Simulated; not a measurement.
Reaction: NH3 (azane, SMILES N) → NH3 (parent SMILES N, triplet)
Each species at its own B3LYP-D3(BJ)/def2-TZVP minimum.

Wanted: adiabatic triplet-singlet gap (electronic), in kcal/mol. Open shells are spin-unrestricted; no spin-orbit coupling. CBS(X,Y): correlation extrapolated as X^-3, Hartree-Fock from the larger set (Q,5: extrapolated as (X+1)exp(-9√X)). A bracket is a step between two methods taken in the basis named. The functionals are non-relativistic, so their misses hold any scalar relativity. Double hybrids freeze cores in their MP2 part. 'core' is core correlation in cc-pwCVTZ, 'X2C' scalar relativity in cc-pVTZ-DK, both at CCSD(T). The spin of H3N (parent SMILES N, triplet) was assumed, and the state is the lowest solution found for it. This triplet has an electron in a diffuse, 3s-like Rydberg orbital. The cc-pVXZ sets lack the added diffuse functions that def2-TZVPD has, so the coupled-cluster gaps may be too high, and differences of a few kcal/mol from them may come from the basis rather than the functional.

CCSD(T)/CBS(cc-pVQZ,cc-pV5Z) + [CCSDT(Q) - CCSD(T)]/cc-pVQZ + [CCSDTQ - CCSDT(Q)]/cc-pVDZ + core + X2C gives 132.0 kcal/mol.

**Question.** How far off this value is PBE/def2-TZVPD, in which direction, and which of these levels come nearer: r2SCAN/def2-TZVPD, wB97M-V/def2-TZVPD, B2PLYP/def2-TZVPD, CCSD(T)/CBS(cc-pVQZ,cc-pV5Z) + core + X2C?

**Answer.** PBE gives 120.4 kcal/mol, 11.6 kcal/mol below it. Differences of the others: r2SCAN/def2-TZVPD -12.6; wB97M-V/def2-TZVPD -2.4; B2PLYP/def2-TZVPD -5.9; CCSD(T)/CBS(cc-pVQZ,cc-pV5Z) + core + X2C 0.2 kcal/mol. Nearer than PBE: wB97M-V/def2-TZVPD, B2PLYP/def2-TZVPD, CCSD(T)/CBS(cc-pVQZ,cc-pV5Z) + core + X2C.
